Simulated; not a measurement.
A made-up structure of CH2OS2, singlet:

O1  (-0.397, 3.086, 0.201)
C2  (0.755, -0.834, 0.160)
S3  (-0.578, -0.394, -0.948)
S4  (-0.760, 1.602, -0.568)
H5  (1.107, 0.036, 0.748)
H6  (-1.714, 1.528, 0.380)
(Å)

It is relaxed with PBE-D4/def2-SVP and then PBE0-D4/def2-TZVP. Atoms count as bonded within 1.22 times the sum of their covalent radii (H–H: 0.88 Å). The end point is not checked to be a true minimum.

Q: Does its bonding change? (Judge from chemistry; the calculation decides.)

A: By the calculation: Yes. Formed: O1–H5; broken: C2–H5, S3–S4.

Where it ends: The first stage lowers the energy by 4.27 eV in 22 steps. It ends as a complex of H₂SO ([OH][SH]) + CS:
O1  (0.250, 1.976, 0.478)
C2  (0.852, -0.800, 0.118)
S3  (-0.261, -1.075, -0.888)
S4  (-1.013, 2.079, -0.544)
H5  (0.604, 1.054, 0.498)
H6  (-2.020, 1.791, 0.311)
(Å)

Labels in which every atom is bracketed show which atoms are joined, not bond orders.

For scale, one of the runs: PBE0-D4/def2-TZVP relaxation, 148 basis functions, launched by `dft run in.yaml --threads 2 --pin off --events-out ev --progress --plain --max-ram 4352MiB`. The run took about 30 s on 2 CPU threads of an Arm Neoverse V2 (shared host).
